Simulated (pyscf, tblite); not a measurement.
**Routes from PH₃ + InH [singlet]**

Candidate steps break at most two bonds and form at most two. Each was searched with GFN2-xTB (tblite) first. Structures and frequencies: ωB97X-D3(BJ)/def2-SVP in PySCF. Energies: ωB97M-D3(BJ)/def2-TZVP, kJ/mol, from the separated reactants, singlet surface; ΔG‡ with ideal gas, 1 atm, RRHO with modes under 100 cm⁻¹ raised to 100, one conformer, R ln 2 for chiral ones without a mode under 150 cm⁻¹.

```csv
products,type,ΔE‡,ΔE,ΔG‡ 298 K,ΔG‡ 900 K,ν‡ (cm⁻¹)
H₂P–In [singlet] + H₂,four-centre exchange,69.4,-45.0,99.6,168.2,1373i
H₂P–InH₂,insertion,175.1,-44.5,204.4,272.9,1161i
```

Row 1: On the reactant side the descent ends in an adduct with a In–P contact (not fully relaxed), 38.3 kJ/mol under the separated species and 89.8 kJ/mol under the saddle at ωB97X-D3(BJ)/def2-TZVP. Row 2: On the reactant side the descent ends in an adduct with a In–P contact, 38.3 kJ/mol under the separated species and 191.7 kJ/mol under the saddle at ωB97X-D3(BJ)/def2-TZVP. 

Candidates for which no direct saddle was found, with how the search ended (this doesn't prove that none exists):
- HP=InH + H₂: search ended on a saddle between other species

Plain bond fissions and candidates not yet searched are not listed, and one of them may be faster. Each barrier is that of the saddle found; lower ones may exist. Elements past Kr carry the def2 core potentials, without spin-orbit coupling.
